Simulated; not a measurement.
HO, charge -1, singlet, geometry from GFN2-xTB (a state made from the parent by changing its charge) (a gas-phase anion, which may not be bound at this level); R2SCAN/STO-3G run with an electronic-structure code.

The program was given this input:
Input:
```yaml
crystal:
  periodic: [false, false, false]
  atoms:
    - {symbol: O, position_ang: [-0.00000000, -0.00000000, -0.10875415]}
    - {symbol: H, position_ang: [0.00000000, 0.00000000, 0.87003317]}
basis:
  gaussian:
    orbitals: STO-3G
hamiltonian:
  xc: r2scan
total_charge: -1
magnetization: {spin_polarized: true}
```

Output, abridged:

```
Functional definition: r2SCAN
76 factors; integrals over basis functions are off by at most 1.0e-5 eV
mean field evaluation 1: about -2023.7354 eV, gradient 3.0e0 eV
mean field evaluation 2: about -2023.7922 eV, gradient 1.1e0 eV
mean field evaluation 4: about -2023.8029 eV, gradient 1.9e-3 eV
mean field evaluation 8: about -2023.7890 eV, gradient 3.4e-8 eV
mean field -2023.78897644 eV, -74.3728731106 hartree, gradient 4.0e-7 eV, S^2 0.000000; 0 other end points of the search recorded, 0 dependent functions left out
reference -2023.78897909 eV, -74.3728732080 hartree; 5, 5 occupied and 1, 1 virtual orbitals, 76 factors
Total energy: -2023.78897909 eV, -74.3728732080 hartree
```
